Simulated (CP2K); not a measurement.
# C3H3N (Z-propargylimine) at revPBE-D3(BJ)/TZV2P-MOLOPT-PBE-GTH (core potential)

Aim: the energy change on altering one bond length of C3H3N (Z-propargylimine) at revPBE-D3(BJ)/TZV2P-MOLOPT-PBE-GTH (core potential), from 2 runs. 

The calculation is run with CP2K 2026.2.

1 further run of the same task is left out (set aside as unsound or not needed).

### Step 1. The system as given

The species is C3H3N (7 atoms), meant as a singlet with charge 0. SMILES: `[H]/N=C\C#C`. Geometry: relaxed at PBE0-D4/def2-TZVP.

Bond lengths: N2–C3 1.269 Å, C3–C4 1.430 Å, C4–C5 1.202 Å, H1–N2 1.021 Å, C3–H6 1.092 Å, C5–H7 1.065 Å. Angles: N2–C3–C4 126.0°, C3–C4–C5 179.5°, N2–C3–H6 118.1°, C4–C3–H6 115.9°, H1–N2–C3 110.5°, C4–C5–H7 179.6°.

### Step 2. The energy at revPBE-D3(BJ)/TZV2P-MOLOPT-PBE-GTH (core potential)

File job.inp:

```
&GLOBAL
  PROJECT_NAME job
  RUN_TYPE ENERGY
  PRINT_LEVEL MEDIUM
&END GLOBAL

&FORCE_EVAL
  METHOD Quickstep
  &DFT
    BASIS_SET_FILE_NAME BASIS_MOLOPT_UZH
    POTENTIAL_FILE_NAME POTENTIAL_UZH
    &QS
      METHOD GPW
      EPS_DEFAULT 1.0E-10
    &END QS
    # plane-wave cutoff in Ry
    &MGRID
      CUTOFF 400
      REL_CUTOFF 50
      NGRIDS 4
    &END MGRID
    # isolated system
    &POISSON
      PERIODIC NONE
      POISSON_SOLVER MULTIPOLE
    &END POISSON
    # SCF settings
    &SCF
      SCF_GUESS ATOMIC
      EPS_SCF 1.0E-06
      MAX_SCF 30
      &OT
        MINIMIZER DIIS
        PRECONDITIONER FULL_ALL
      &END OT
      &OUTER_SCF
        EPS_SCF 1.0E-06
        MAX_SCF 8
      &END OUTER_SCF
    &END SCF
    # exchange and correlation
    &XC
      &XC_FUNCTIONAL
        &PBE
          PARAMETRIZATION REVPBE
        &END PBE
      &END XC_FUNCTIONAL
      &VDW_POTENTIAL
        POTENTIAL_TYPE PAIR_POTENTIAL
        &PAIR_POTENTIAL
          TYPE DFTD3(BJ)
          PARAMETER_FILE_NAME dftd3.dat
          REFERENCE_FUNCTIONAL revPBE
          R_CUTOFF 15
        &END PAIR_POTENTIAL
      &END VDW_POTENTIAL
    &END XC
    # extra output
    &PRINT
      &MOMENTS
        PERIODIC F
        REFERENCE COM
        MAX_MOMENT 1
      &END MOMENTS
      &MO_CUBES
        NLUMO 5
        NHOMO -1
        WRITE_CUBE F
      &END MO_CUBES
      &HIRSHFELD OFF
      &END HIRSHFELD
    &END PRINT
  &END DFT
  # atoms, cell and kinds
  &SUBSYS
    &CELL
      ABC 9.3 10.4 10.5
      PERIODIC NONE
    &END CELL
    &COORD
      H      4.801095     3.487420     5.795360
      N      5.329985     3.994170     6.507020
      C      5.278525     5.243750     6.292850
      C      4.587465     5.885330     5.217550
      C      4.009745     6.433970     4.317220
      H      5.804585     5.906130     6.983200
      H      3.495415     6.912580     3.516800
    &END COORD
    &KIND H
      BASIS_SET TZV2P-MOLOPT-PBE-GTH-q1
      POTENTIAL GTH-PBE-q1
    &END KIND
    &KIND N
      BASIS_SET TZV2P-MOLOPT-PBE-GTH-q5
      POTENTIAL GTH-PBE-q5
    &END KIND
    &KIND C
      BASIS_SET TZV2P-MOLOPT-PBE-GTH-q4
      POTENTIAL GTH-PBE-q4
    &END KIND
  &END SUBSYS
&END FORCE_EVAL
```

Started as:

```bash
$ OMP_NUM_THREADS=1 cp2k.psmp job.inp > job.out
```

What it wrote:

```text
CP2K| version string:                                       CP2K version 2026.2
[...]
 GLOBAL| Method name                                                        CP2K
[...]
 GLOBAL| Run type                                                         ENERGY
[...]
 DFT| Spin restricted Kohn-Sham (RKS) calculation                            RKS
 DFT| Multiplicity                                                             1
[...]
 DFT| Charge                                                                   0
[...]
 FUNCTIONAL| PBE:
[...]
 QS| Method:                                                                 GPW
[...]
 QS| Density cutoff [a.u.]:                                                200.0
[...]
 QS| Relative density cutoff [a.u.]:                                        25.0
[...]
                             - Atoms:                                          7
[...]
                             - Spherical basis functions:                    158
[...]
 Number of electrons:                                                         20
[...]
     1 OT DIIS     0.15E+00    0.9     0.13904596       -26.2636162730 -2.63E+01
[...]
    26 OT DIIS     0.15E+00    0.9     0.00000092       -28.7433878394 -1.75E-10
  *** SCF run converged in    26 steps ***
[...]
  Overlap energy of the core charge distribution:               0.00001625834615
  Self energy of the core charge distribution:                -69.06157102272169
  Core Hamiltonian energy:                                     21.19255382768808
  Hartree energy:                                              27.89794204689596
  Exchange-correlation energy:                                 -8.76134850308195
  Dispersion energy:                                           -0.01098044655334
  Total energy:                                               -28.74338783942679
[...]
                     Mulliken Population Analysis
 #  Atom  Element  Kind  Atomic population                           Net charge
       1     H        1          0.975672                              0.024328
       2     N        2          5.340073                             -0.340073
       3     C        3          3.648949                              0.351051
       4     C        3          3.953643                              0.046357
       5     C        3          4.152762                             -0.152762
       6     H        1          0.996549                              0.003451
       7     H        1          0.932351                              0.067649
 # Total charge                             20.000000                 -0.000000
[...]
  Dipole moment [Debye]
    X= -0.9374042E+00 Y=  0.1275353E+01 Z= -0.1501679E+01  Total=      2.1818092
[...]
 WARNING : did not converge in ot_eigensolver
 number of iterations          299  exceeded maximum
 current gradient / target gradient   7.2888715324103195E-004  /    1.0000000000000001E-005
[...]
 HOMO - LUMO gap [eV] :    4.050575
 ENERGY| Total FORCE_EVAL ( QS ) energy [hartree]            -28.743387839426791
[...]
```

Run time: 26 s. Hardware: 1 thread of Arm Neoverse V2, shared host; peak memory 0.81 GiB.

### Step 3. The distorted shape at the same level

File molecule.inp:

```
&GLOBAL
   PROJECT_NAME molecule
   RUN_TYPE ENERGY
   PRINT_LEVEL MEDIUM
&END

&FORCE_EVAL
   METHOD QUICKSTEP
   &DFT
      BASIS_SET_FILE_NAME BASIS_MOLOPT_UZH
      POTENTIAL_FILE_NAME POTENTIAL_UZH
      CHARGE 0
      MULTIPLICITY 1
      &QS
         METHOD GPW
         EPS_DEFAULT 1.0E-10
      &END
      &MGRID
         CUTOFF 400
         REL_CUTOFF 50
         NGRIDS 4
      &END
      &POISSON
         PERIODIC NONE
         POISSON_SOLVER MULTIPOLE
      &END
      &SCF
         SCF_GUESS ATOMIC
         EPS_SCF 1.0E-06
         MAX_SCF 150
         ADDED_MOS 10
         &DIAGONALIZATION
            ALGORITHM STANDARD
         &END
         &MIXING
            METHOD PULAY_MIXING
            ALPHA 0.4
            NBUFFER 4
         &END
      &END
      &XC
         &XC_FUNCTIONAL
            &PBE
               PARAMETRIZATION REVPBE
            &END
         &END
         &VDW_POTENTIAL
            POTENTIAL_TYPE PAIR_POTENTIAL
            &PAIR_POTENTIAL
               TYPE DFTD3(BJ)
               PARAMETER_FILE_NAME dftd3.dat
               REFERENCE_FUNCTIONAL revPBE
               R_CUTOFF 15
            &END
         &END
      &END
      &PRINT
         &MOMENTS
            PERIODIC F
            REFERENCE COM
            MAX_MOMENT 1
         &END
         &MO ON
            ENERGIES T
            OCCUPATION_NUMBERS T
            NDIGITS 6
            &EACH
               QS_SCF 0
            &END
            ADD_LAST NUMERIC
         &END
         &HIRSHFELD OFF
         &END
      &END
   &END
   &SUBSYS
      &CELL
         ABC [angstrom] 9.9 10.4 11.3
         PERIODIC NONE
      &END
      &COORD
         UNIT bohr
         H     -1.1117089    -5.1334108    -1.0424258
         N     -0.1122516    -4.1757921     0.3024167
         C     -0.2094969    -1.8144281    -0.1023060
         C     -1.5154111    -0.6020176    -2.1343285
         C     -2.6071436     0.4347617    -3.8357056
         H      1.9775417     0.9393451     2.7677496
         H     -3.5790865     1.3392036    -5.3482802
      &END
      &TOPOLOGY
         &CENTER_COORDINATES
         &END
      &END
      &KIND H
         BASIS_SET TZV2P-MOLOPT-PBE-GTH-q1
         POTENTIAL GTH-PBE-q1
      &END
      &KIND N
         BASIS_SET TZV2P-MOLOPT-PBE-GTH-q5
         POTENTIAL GTH-PBE-q5
      &END
      &KIND C
         BASIS_SET TZV2P-MOLOPT-PBE-GTH-q4
         POTENTIAL GTH-PBE-q4
      &END
   &END
&END
```

Started as:

```bash
$ OMP_NUM_THREADS=1 cp2k.psmp -i molecule.inp > molecule.out 2>&1
```

What it wrote, shortened:

```text
CP2K| version string:                                       CP2K version 2026.2
[...]
 GLOBAL| Method name                                                        CP2K
[...]
 GLOBAL| Run type                                                         ENERGY
[...]
 DFT| Spin restricted Kohn-Sham (RKS) calculation                            RKS
 DFT| Multiplicity                                                             1
[...]
 DFT| Charge                                                                   0
[...]
 FUNCTIONAL| PBE:
[...]
 QS| Method:                                                                 GPW
[...]
 QS| Density cutoff [a.u.]:                                                200.0
[...]
 QS| Relative density cutoff [a.u.]:                                        25.0
[...]
                             - Atoms:                                          7
[...]
                             - Spherical basis functions:                    158
[...]
 Number of electrons:                                                         20
[...]
     1 NoMix/Diag. 0.40E+00    1.0     0.74309713       -28.1221708570 -2.81E+01
[...]
    34 Pulay/Diag. 0.40E+00    1.2     0.00000045       -28.5884936968  2.66E-06
  *** SCF run converged in    34 steps ***
[...]
  Overlap energy of the core charge distribution:               0.00001595215857
  Self energy of the core charge distribution:                -69.06157102272169
  Core Hamiltonian energy:                                     20.78319858914857
  Hartree energy:                                              28.25742688395252
  Exchange-correlation energy:                                 -8.55676261200866
  Dispersion energy:                                           -0.01080148731327
  Total energy:                                               -28.58849369678397
[...]
                     Mulliken Population Analysis
 #  Atom  Element  Kind  Atomic population                           Net charge
       1     H        1          0.968248                              0.031752
       2     N        2          5.300806                             -0.300806
       3     C        3          3.662568                              0.337432
[...]
  Dipole moment [Debye]
    X= -0.1825589E+01 Y=  0.1041778E+00 Z= -0.2652391E+01  Total=      3.2216155
 ENERGY| Total FORCE_EVAL ( QS ) energy [hartree]            -28.588493696783974
[...]
```

Wall time 41 s (1 thread of Arm Neoverse V2, shared host); peak memory 1.2 GiB.

### Step 4. Outcome

Level: revPBE-D3(BJ)/TZV2P-MOLOPT-PBE-GTH (core potential).

| quantity | value |
| --- | --- |
| first shape: total energy | -28.74339 Eh |
| first shape: dipole moment | 2.18 D |
| first shape: HOMO energy | -6.54 eV |
| first shape: LUMO energy | -2.49 eV |
| first shape: HOMO–LUMO gap | 4.05 eV |
| first shape: dispersion energy | -28.83 kJ/mol |
| distorted shape: total energy | -28.58849 Eh |
| distorted shape: dipole moment | 3.22 D |
| distorted shape: HOMO energy | -6.13 eV |
| distorted shape: LUMO energy | -4.17 eV |
| distorted shape: HOMO–LUMO gap | 1.96 eV |
| distorted shape: dispersion energy | -28.36 kJ/mol |
| energy change with the C3–H6 bond stretched from 1.092 to 2.402 Å | 4.215 eV |

**Reading.** One bond (distorted shape) is far stretched, which a spin-restricted single reference describes badly; a broken-symmetry solution may lie lower. With the C3–H6 bond stretched from 1.092 to 2.402 Å the energy rises by 4.21 eV (97 kcal/mol). The first shape isn't relaxed at this level, so the change isn't measured from a minimum. A restricted reference can't describe the breaking bond well at this length.
